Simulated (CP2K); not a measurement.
# BLYP-D3(BJ)/DZVP-MOLOPT-SR-GTH (core potential) run of NO+ (nitrosonium)

Aim: the vertical singlet–triplet gap of NO+ (nitrosonium) at BLYP-D3(BJ)/DZVP-MOLOPT-SR-GTH (core potential), from 2 runs. 

The results are computed with CP2K 2026.2.

3 further runs of the same task are left out: 2 that didn't finish, 1 set aside as unsound or not needed.

### 1 The molecule

NO+ has 2 atoms, charge +1, and is taken as a singlet. SMILES: `N#[O+]`. Geometry: the measured bond length.

Bond lengths: N1–O2 1.063 Å.

### 2 A single-point energy at BLYP-D3(BJ)/DZVP-MOLOPT-SR-GTH (core potential)

molecule.xyz reads:

```xyz
2

N      0.000000     0.000000     0.000000
O      0.000000     0.000000     1.063220
```

molecule.inp reads:

```
&GLOBAL
    PROJECT_NAME molecule
    RUN_TYPE ENERGY
    PRINT_LEVEL MEDIUM
&END GLOBAL

&FORCE_EVAL
    METHOD QS
    &DFT
        BASIS_SET_FILE_NAME BASIS_MOLOPT
        POTENTIAL_FILE_NAME GTH_POTENTIALS
        CHARGE 1
        ! Quickstep
        &QS
            METHOD GPW
            EPS_DEFAULT 1.0E-10
        &END QS
        ! plane-wave cutoff in Ry
        &MGRID
            CUTOFF 400
            REL_CUTOFF 50
            NGRIDS 4
        &END MGRID
        ! no periodic images
        &POISSON
            PERIODIC NONE
            POISSON_SOLVER MULTIPOLE
        &END POISSON
        &SCF
            SCF_GUESS ATOMIC
            EPS_SCF 1.0E-06
            MAX_SCF 50
            &OT
                MINIMIZER DIIS
                PRECONDITIONER FULL_SINGLE_INVERSE
            &END OT
            &OUTER_SCF
                EPS_SCF 1.0E-06
                MAX_SCF 8
            &END OUTER_SCF
        &END SCF
        ! exchange and correlation
        &XC
            &XC_FUNCTIONAL BLYP
            &END XC_FUNCTIONAL
            &VDW_POTENTIAL
                POTENTIAL_TYPE PAIR_POTENTIAL
                &PAIR_POTENTIAL
                    TYPE DFTD3(BJ)
                    PARAMETER_FILE_NAME dftd3.dat
                    REFERENCE_FUNCTIONAL BLYP
                    R_CUTOFF 15
                &END PAIR_POTENTIAL
            &END VDW_POTENTIAL
        &END XC
        &PRINT
            &MOMENTS
                PERIODIC F
                REFERENCE COM
                MAX_MOMENT 1
            &END MOMENTS
            &MO_CUBES
                NLUMO 5
                NHOMO -1
                WRITE_CUBE F
            &END MO_CUBES
            &HIRSHFELD OFF
            &END HIRSHFELD
        &END PRINT
    &END DFT
    ! atoms, cell and kinds
    &SUBSYS
        ! vacuum box
        &CELL
            ABC 7 7 8.1
            PERIODIC NONE
        &END CELL
        &TOPOLOGY
            COORD_FILE_NAME molecule.xyz
            COORD_FILE_FORMAT XYZ
            &CENTER_COORDINATES
            &END CENTER_COORDINATES
        &END TOPOLOGY
        &KIND N
            BASIS_SET DZVP-MOLOPT-SR-GTH-q5
            POTENTIAL GTH-BLYP-q5
        &END KIND
        &KIND O
            BASIS_SET DZVP-MOLOPT-SR-GTH-q6
            POTENTIAL GTH-BLYP-q6
        &END KIND
    &END SUBSYS
&END FORCE_EVAL
```

Started as:

```bash
$ OMP_NUM_THREADS=1 cp2k.psmp -i molecule.inp -o molecule.out
```

Output:

```text
CP2K| version string:                                       CP2K version 2026.2
[...]
 GLOBAL| Method name                                                        CP2K
[...]
 GLOBAL| Run type                                                         ENERGY
[...]
 DFT| Spin restricted Kohn-Sham (RKS) calculation                            RKS
 DFT| Multiplicity                                                             1
[...]
 DFT| Charge                                                                   1
[...]
 FUNCTIONAL| BECKE88:
 FUNCTIONAL| LYP:
[...]
 QS| Method:                                                                 GPW
[...]
 QS| Density cutoff [a.u.]:                                                200.0
[...]
 QS| Relative density cutoff [a.u.]:                                        25.0
[...]
                             - Atoms:                                          2
[...]
                             - Spherical basis functions:                     26
[...]
 Number of electrons:                                                         10
[...]
     1 OT DIIS     0.80E-01    0.3     0.47499057       -24.0940509073 -2.41E+01
[...]
    26 OT DIIS     0.80E-01    0.3     0.00000084       -25.4969680489 -3.57E-11
  *** SCF run converged in    26 steps ***
[...]
  Overlap energy of the core charge distribution:               0.00000108854306
  Self energy of the core charge distribution:                -66.65107268311071
  Core Hamiltonian energy:                                     18.16377858640737
  Hartree energy:                                              28.46519304833809
  Exchange-correlation energy:                                 -5.47414828336181
  Dispersion energy:                                           -0.00071980566944
  Total energy:                                               -25.49696804885343
[...]
                     Mulliken Population Analysis
 #  Atom  Element  Kind  Atomic population                           Net charge
       1     N        1          4.656307                              0.343693
       2     O        2          5.343693                              0.656307
 # Total charge                             10.000000                  1.000000
[...]
  Dipole moment [Debye]
    X= -0.8030266E-07 Y=  0.2402641E-05 Z= -0.3098242E+00  Total=      0.3098242
[...]
 HOMO - LUMO gap [eV] :    8.667409
 ENERGY| Total FORCE_EVAL ( QS ) energy [hartree]            -25.496968048853432
[...]
```

Run time: 9 s. Hardware: 1 thread of Arm Neoverse V2, shared host; peak memory 0.44 GiB.

### 3 The triplet

run.inp reads:

```
&GLOBAL
    PROJECT run
    RUN_TYPE ENERGY
    PRINT_LEVEL MEDIUM
&END GLOBAL

&FORCE_EVAL
    METHOD Quickstep
    &DFT
        BASIS_SET_FILE_NAME BASIS_MOLOPT
        POTENTIAL_FILE_NAME GTH_POTENTIALS
        CHARGE 1
        MULTIPLICITY 3
        UKS T
        &QS
            METHOD GPW
            EPS_DEFAULT 1.0E-10
        &END QS
        &MGRID
            CUTOFF 400
            REL_CUTOFF 50
            NGRIDS 4
        &END MGRID
        &POISSON
            PERIODIC NONE
            POISSON_SOLVER MULTIPOLE
        &END POISSON
        &SCF
            SCF_GUESS ATOMIC
            EPS_SCF 1.0E-06
            MAX_SCF 50
            &OT
                MINIMIZER CG
                PRECONDITIONER FULL_ALL
            &END OT
            &OUTER_SCF
                EPS_SCF 1.0E-06
                MAX_SCF 10
            &END OUTER_SCF
        &END SCF
        &XC
            &XC_FUNCTIONAL BLYP
            &END XC_FUNCTIONAL
            &VDW_POTENTIAL
                POTENTIAL_TYPE PAIR_POTENTIAL
                &PAIR_POTENTIAL
                    TYPE DFTD3(BJ)
                    PARAMETER_FILE_NAME dftd3.dat
                    REFERENCE_FUNCTIONAL BLYP
                    R_CUTOFF 15
                &END PAIR_POTENTIAL
            &END VDW_POTENTIAL
        &END XC
        &PRINT
            &MOMENTS
                PERIODIC F
                REFERENCE COM
                MAX_MOMENT 1
            &END MOMENTS
            &MO_CUBES
                NLUMO 1
                NHOMO -1
                WRITE_CUBE F
            &END MO_CUBES
            &HIRSHFELD OFF
            &END HIRSHFELD
        &END PRINT
    &END DFT
    &SUBSYS
        &CELL
            ABC 7 7 8.1
            PERIODIC NONE
        &END CELL
        &COORD
            N      0.000000     0.000000     0.000000
            O      0.000000     0.000000     1.063220
        &END COORD
        &TOPOLOGY
            &CENTER_COORDINATES
            &END CENTER_COORDINATES
        &END TOPOLOGY
        &KIND N
            BASIS_SET DZVP-MOLOPT-SR-GTH-q5
            POTENTIAL GTH-BLYP-q5
        &END KIND
        &KIND O
            BASIS_SET DZVP-MOLOPT-SR-GTH-q6
            POTENTIAL GTH-BLYP-q6
        &END KIND
    &END SUBSYS
&END FORCE_EVAL
```

Started as:

```bash
$ OMP_NUM_THREADS=1 cp2k.psmp run.inp > run.out
```

Output:

```text
CP2K| version string:                                       CP2K version 2026.2
[...]
 GLOBAL| Method name                                                        CP2K
[...]
 GLOBAL| Run type                                                         ENERGY
[...]
 DFT| Spin unrestricted (spin-polarized) Kohn-Sham calculation               UKS
 DFT| Multiplicity                                                             3
[...]
 DFT| Charge                                                                   1
[...]
 FUNCTIONAL| BECKE88:
 FUNCTIONAL| LYP:
[...]
 QS| Method:                                                                 GPW
[...]
 QS| Density cutoff [a.u.]:                                                200.0
[...]
 QS| Relative density cutoff [a.u.]:                                        25.0
[...]
                             - Atoms:                                          2
[...]
                             - Spherical basis functions:                     26
[...]
 Number of electrons:                                                          6
[...]
     1 OT CG       0.15E+00    0.6     0.23819623       -23.7484087384 -2.37E+01
[...]
    15 OT CG       0.41E+00    0.6     0.00000096       -25.2287213758 -3.45E-10
  *** SCF run converged in    15 steps ***
[...]
  Overlap energy of the core charge distribution:               0.00000108854306
  Self energy of the core charge distribution:                -66.65107268311071
  Core Hamiltonian energy:                                     18.72631065765223
  Hartree energy:                                              28.25851942839869
  Exchange-correlation energy:                                 -5.56176006160129
  Dispersion energy:                                           -0.00071980566944
  Total energy:                                               -25.22872137578748
[...]
                     Mulliken Population Analysis
 #  Atom  Element  Kind  Atomic population (alpha,beta) Net charge  Spin moment
       1     N        1         3.030599     1.596384     0.373017     1.434215
       2     O        2         2.969401     2.403616     0.626983     0.565785
 # Total charge and spin        6.000000     4.000000     1.000000     2.000000
[...]
  Dipole moment [Debye]
    X= -0.2508874E-05 Y= -0.7776170E-05 Z= -0.1297907E+01  Total=      1.2979070
[...]
 HOMO - LUMO gap [eV] :    1.850888
 ENERGY| Total FORCE_EVAL ( QS ) energy [hartree]            -25.228721375787476
[...]
```

Wall time 62 s (1 thread of Arm Neoverse V2, shared host); peak memory 0.53 GiB.

### 4 Results

Level: BLYP-D3(BJ)/DZVP-MOLOPT-SR-GTH (core potential).

```
                                        quantity         value
                           singlet: total energy  -25.49697 Eh
                            singlet: HOMO energy     -23.25 eV
                            singlet: LUMO energy     -14.58 eV
                          singlet: HOMO–LUMO gap       8.67 eV
                      singlet: dispersion energy  -1.89 kJ/mol
                           triplet: total energy  -25.22872 Eh
     triplet: HOMO energy (highest over α and β)     -15.60 eV
                      triplet: dispersion energy  -1.89 kJ/mol
                                   triplet: ⟨S²⟩         2.007
vertical energy of the triplet above the singlet      7.299 eV
```

In words: At this shape the triplet lies 7.30 eV (704 kJ/mol) above the singlet.
